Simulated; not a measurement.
The input, for the program:

```yaml
crystal:
  periodic: [false, false, false]
  atoms:
    - {symbol: Ga, position_ang: [0.000000, 0.003747, -0.055545]}
    - {symbol: H, position_ang: [0.000000, 1.250269, -0.172536]}
    - {symbol: H, position_ang: [0.000000, 0.386269, 2.106539]}
    - {symbol: H, position_ang: [0.000000, -1.516926, -0.198266]}
    - {symbol: H, position_ang: [0.000000, -0.378775, 2.106539]}
basis:
  gaussian: {orbitals: cc-pVDZ, point_charges: [{charge: -1.00, position_ang: [4.097, -0.248, -0.954]}]}
total_charge: 1
correlation: {method: fic_mrcisd_q, electrons: outside_noble_gas, active_space: {window: {electrons: 3, orbitals: 2}}}
```

```sh
$ dft run in.yaml --threads 1 --pin off --events-out ev --progress --plain --max-ram 2393MiB
```

(1) What does the program do with this input?

Answers

(1) Stopped by an error. The input was made wrong on purpose (impossible active window), so the run isn't a sound calculation of what was asked.
```
492 factors; integrals over basis functions are off by at most 1.5e-3 eV
mean field evaluation 1: about -52389.9468 eV, gradient 8.7e0 eV
mean field evaluation 2: about -52389.9494 eV, gradient 8.7e0 eV
mean field evaluation 4: about -52390.3561 eV, gradient 2.0e-1 eV
mean field evaluation 8: about -52390.3563 eV, gradient 1.0e-5 eV
mean field -52390.35634375 eV, -1925.3100841740 hartree, gradient 1.3e-6 eV, S^2 0.000000; 0 other end points of the search recorded, 0 dependent functions left out
reference -52390.35634375 eV, -1925.3100841740 hartree; 17, 17 occupied and 30, 30 virtual orbitals, 492 factors
Error: 3 electrons in 2 orbitals form no window around the highest filled level of the reference
```

Cost: the run behind this (5 atoms in its input) lasted 0.39 s of wall time on one thread of Arm Neoverse V1. The host was shared with other jobs. The program was a development build.
